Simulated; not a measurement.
Born–Oppenheimer molecular dynamics of AlH₄O₂ (7 atoms, charge 1, multiplicity 1). It starts from a relaxed structure.

These are results of RKS PBE0/def2-SVP, not measurements.

| Property | Result |
| --- | --- |
| ensemble | NVT, Nosé–Hoover chain |
| time step | 0.5 fs |
| steps asked | 250 |
| set temperature | 200 K |
| thermostat | time constant 3 fs, chain length 1 |
| seed | 372791 |

Frames 5 fs apart, positions in Å, forces in eV/Å.

Velocities at 45.0 fs (Å/ps):

```
O -0.69 0.50 -1.09
Al -1.64 0.62 0.20
O 1.69 3.06 0.20
H 5.31 -19.51 4.57
H 18.08 -19.22 3.62
H 3.10 -22.11 -10.16
H 1.69 -12.36 10.73
```

```xyz
7
Properties=species:S:1:pos:R:3:forces:R:3 time_fs=45.0 energy_less_start_eV=0.108 T=188
O -1.169 -0.971 -0.213 -0.82 -0.76 0.55
Al -0.074 0.052 -0.813 1.06 1.00 -0.81
O 0.714 0.483 0.842 -1.92 -1.76 0.10
H -1.903 -1.533 -0.441 -0.28 -0.25 -0.03
H 0.482 0.717 -2.132 -0.04 -0.09 0.45
H 0.317 0.045 1.647 0.46 0.49 -0.85
H 1.377 1.095 1.085 1.53 1.37 0.59
7
Properties=species:S:1:pos:R:3:forces:R:3 time_fs=50.0 energy_less_start_eV=0.087 T=149
O -1.180 -0.976 -0.215 -0.60 -0.58 0.33
Al -0.077 0.059 -0.815 0.60 0.36 -0.07
O 0.716 0.492 0.843 1.40 1.36 -0.36
H -1.867 -1.615 -0.411 -0.04 0.02 0.01
H 0.567 0.628 -2.083 0.14 0.23 -0.16
H 0.359 -0.028 1.564 -0.25 -0.37 0.82
H 1.455 1.099 1.163 -1.24 -1.02 -0.57
7
Properties=species:S:1:pos:R:3:forces:R:3 time_fs=55.0 energy_less_start_eV=0.086 T=171
O -1.199 -0.988 -0.212 0.00 -0.09 -0.03
Al -0.075 0.068 -0.817 0.02 -0.31 0.16
O 0.722 0.504 0.840 -1.41 -1.45 0.07
H -1.843 -1.686 -0.383 0.20 0.34 0.00
H 0.669 0.594 -2.062 -0.02 0.17 -0.06
H 0.391 -0.096 1.555 0.17 0.50 -0.40
H 1.435 1.026 1.182 1.04 0.84 0.26
7
Properties=species:S:1:pos:R:3:forces:R:3 time_fs=60.0 energy_less_start_eV=0.155 T=238
O -1.221 -1.004 -0.208 1.43 1.38 -0.22
Al -0.072 0.077 -0.819 -0.30 -0.84 0.03
O 0.720 0.509 0.838 0.65 0.21 0.40
H -1.804 -1.735 -0.358 -0.42 -0.36 -0.23
H 0.795 0.598 -2.046 -0.47 -0.06 0.41
H 0.446 -0.121 1.527 -0.17 0.00 0.21
H 1.496 1.020 1.187 -0.72 -0.34 -0.60
7
Properties=species:S:1:pos:R:3:forces:R:3 time_fs=65.0 energy_less_start_eV=0.214 T=319
O -1.236 -1.010 -0.206 0.93 0.55 -0.63
Al -0.070 0.082 -0.821 -0.94 -1.43 0.82
O 0.719 0.514 0.840 0.60 0.28 -0.06
H -1.775 -1.809 -0.362 0.42 0.83 -0.05
H 0.880 0.598 -1.926 -0.20 0.14 -0.22
H 0.494 -0.135 1.525 -0.07 0.03 0.39
H 1.544 1.005 1.082 -0.75 -0.41 -0.24
7
Properties=species:S:1:pos:R:3:forces:R:3 time_fs=70.0 energy_less_start_eV=0.226 T=246
O -1.235 -1.004 -0.212 1.32 1.27 -0.38
Al -0.075 0.076 -0.817 -0.76 -1.21 0.96
O 0.719 0.517 0.838 -1.53 -1.57 0.42
H -1.719 -1.802 -0.397 -0.35 -0.26 -0.23
H 0.924 0.628 -1.839 -0.09 0.20 -0.46
H 0.540 -0.122 1.583 0.19 0.87 -0.63
H 1.538 0.973 0.963 1.21 0.70 0.33
7
Properties=species:S:1:pos:R:3:forces:R:3 time_fs=75.0 energy_less_start_eV=0.205 T=140
O -1.221 -0.987 -0.222 0.03 -0.20 -0.23
Al -0.085 0.062 -0.807 0.57 -0.02 0.05
O 0.712 0.511 0.839 2.03 1.55 -0.97
H -1.706 -1.784 -0.455 -0.10 0.22 0.00
H 0.928 0.685 -1.850 -0.54 -0.12 0.05
H 0.586 -0.030 1.611 -0.26 -0.58 1.06
H 1.607 0.989 0.894 -1.74 -0.86 0.03
7
Properties=species:S:1:pos:R:3:forces:R:3 time_fs=80.0 energy_less_start_eV=0.178 T=138
O -1.209 -0.976 -0.233 -0.87 -1.09 0.03
Al -0.087 0.052 -0.798 0.95 0.58 -0.10
O 0.717 0.512 0.835 -1.79 -1.62 1.00
H -1.728 -1.741 -0.506 -0.04 0.29 0.12
H 0.831 0.712 -1.861 -0.20 0.03 -0.16
H 0.590 0.027 1.699 -0.10 0.55 -1.03
H 1.537 0.953 0.865 2.05 1.25 0.14
7
Properties=species:S:1:pos:R:3:forces:R:3 time_fs=85.0 energy_less_start_eV=0.120 T=223
O -1.208 -0.979 -0.242 -0.57 -0.59 0.33
Al -0.082 0.046 -0.790 0.70 0.57 0.03
O 0.718 0.507 0.836 2.07 1.38 -0.78
H -1.786 -1.670 -0.541 -0.47 -0.35 -0.08
H 0.688 0.745 -1.911 0.11 0.18 -0.31
H 0.552 0.129 1.700 -0.30 -0.37 0.71
H 1.594 1.015 0.862 -1.54 -0.81 0.10
7
Properties=species:S:1:pos:R:3:forces:R:3 time_fs=90.0 energy_less_start_eV=0.042 T=184
O -1.217 -0.991 -0.247 -0.73 -0.77 -0.05
Al -0.073 0.046 -0.784 0.32 0.43 -0.44
O 0.732 0.510 0.835 -0.54 -0.45 0.24
H -1.879 -1.622 -0.562 0.26 0.33 0.20
H 0.583 0.798 -1.998 -0.08 -0.14 0.27
H 0.484 0.185 1.728 0.02 0.08 -0.43
H 1.534 1.026 0.884 0.74 0.54 0.21
7
Properties=species:S:1:pos:R:3:forces:R:3 time_fs=95.0 energy_less_start_eV=0.022 T=199
O -1.230 -1.007 -0.250 0.47 0.36 0.03
Al -0.064 0.049 -0.783 -0.52 -0.25 -0.09
O 0.743 0.511 0.834 0.28 0.18 0.24
H -1.941 -1.564 -0.558 -0.19 -0.15 -0.08
H 0.495 0.813 -2.016 0.10 -0.03 0.12
H 0.418 0.224 1.714 0.08 0.02 -0.30
H 1.536 1.073 0.936 -0.22 -0.12 0.07
7
Properties=species:S:1:pos:R:3:forces:R:3 time_fs=100.0 energy_less_start_eV=0.074 T=253
O -1.241 -1.024 -0.254 0.66 0.62 -0.16
Al -0.057 0.050 -0.782 -1.12 -0.81 0.34
O 0.759 0.516 0.833 0.96 0.81 -0.26
H -2.023 -1.498 -0.555 0.20 0.07 0.02
H 0.415 0.825 -2.009 0.30 0.19 -0.25
H 0.345 0.259 1.663 -0.27 -0.29 0.60
H 1.516 1.128 1.029 -0.71 -0.59 -0.29
```

Of the whole run (125 fs, mean temperature of the second half 205 K): The conserved energy stayed within 0.6 meV per atom of its start (net change 0.028 meV per atom), so the integration is sound. A run of 0.12 ps of so small a system gives no equilibrium averages. Limits of this set-up: the dipole of an ion depends on the origin.

The run took 7.3 min on 1 CPU thread of a shared host.
